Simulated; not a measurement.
**1T (CdI2-type) PtS2: smallest direct gap on the k points sampled by level of theory**

No measured gap is used here.

| level (code) | value (eV) | cell (Å³/atom) |
|---|---|---|
| LDA+SOC | 0.80 | 18.26 |
| PBE | 1.56 | 23.91 |
| PBE+SOC | 1.55 | 23.89 |
| r²SCAN+SOC | 1.43 | 20.44 |
| HSE06 | 2.51 | 22.97 |
| r²SCANh | 1.60 | 18.26 |
| Hartree–Fock | 7.77 | 18.26 |

At these levels the smallest gap is indirect and lower: LDA+SOC 0.51, PBE 1.46, PBE+SOC 1.46, r²SCAN+SOC 1.28, HSE06 2.33, r²SCANh 1.18, Hartree–Fock 6.80 eV. Computed values are for a static lattice. Levels without +SOC have no spin–orbit coupling; where heavier elements are present it shifts gaps, mostly down, and can invert bands.  PBE, PBE+SOC, r²SCAN+SOC, HSE06: the relaxed cell lies well above the published volume (18.26 Å³/atom), mostly through a wider layer spacing, so differences between the rows mix the functional with the cell. PBE, PBE+SOC, r²SCAN+SOC, HSE06: the cell comes from a level without a dispersion term, which matters for the spacing of layers, chains or molecules. These four values are at the level's own equilibrium cell; LDA+SOC, r²SCANh and Hartree–Fock are all at the same measured cell (atoms relaxed with PBEsol). Cutoffs and k meshes differ between the levels. The program's density-functional and Hartree–Fock values are scalar-relativistic unless marked +SOC, with PAW data made under PBE.

The program is a first-principles code.
